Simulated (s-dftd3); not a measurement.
CH2F2, charge -1, doublet, at the geometry of the source list (a state made from the parent by changing its charge; the spin is typed, not shown lowest); D3(zero) for pbe0 run with s-dftd3 1.4.0.

Input for s-dftd3:
```
$ s-dftd3 mol.xyz --zero pbe0 --json dftd3.json --noedisp --grad

# file mol.xyz
5

F     -1.06630000    -0.74440000    -0.06750000
C     -0.00230000     0.07460000     0.00820000
F      1.10940000    -0.67610000    -0.08880000
H     -0.00830000     0.57280000     0.98710000
H     -0.03250000     0.77310000    -0.83900000
```

What the program printed (banner, timings and long lists left out):

```
-----------------------------------
 s i m p l e   D F T - D 3  v1.4.0
-----------------------------------

Zero (Chai-Head-Gordon) damping: pbe0-D3(0)
--------------------
  s6         1.0000
  s8         0.9280
  s9         0.0000
 rs6         1.2870
 rs8         1.0000
 alp        14.0000
--------------------

Dispersion energy:      -6.2267499836424E-04 Eh

Gradient norm:           9.2992673047229E-04 Eh/a0
--------------------------------------------------
     #    Z           dE/dx      dE/dy      dE/dz
--------------------------------------------------
     1    9 F     4.003E-04  3.288E-04  3.075E-05
     2    6 C     7.978E-08 -2.565E-06 -2.833E-07
     3    9 F    -4.194E-04  3.031E-04  3.877E-05
     4    1 H     6.240E-06 -2.873E-04 -2.838E-04
     5    1 H     1.285E-05 -3.420E-04  2.145E-04
--------------------------------------------------

Virial:
--------------------------------------------------
      component           x          y          z
--------------------------------------------------
          x      -1.687E-03 -1.631E-06  1.060E-05
          y      -1.631E-06 -1.661E-03 -8.655E-05
          z       1.060E-05 -8.655E-05 -8.799E-04
--------------------------------------------------

[Info] JSON dump of results written to 'dftd3.json'
```
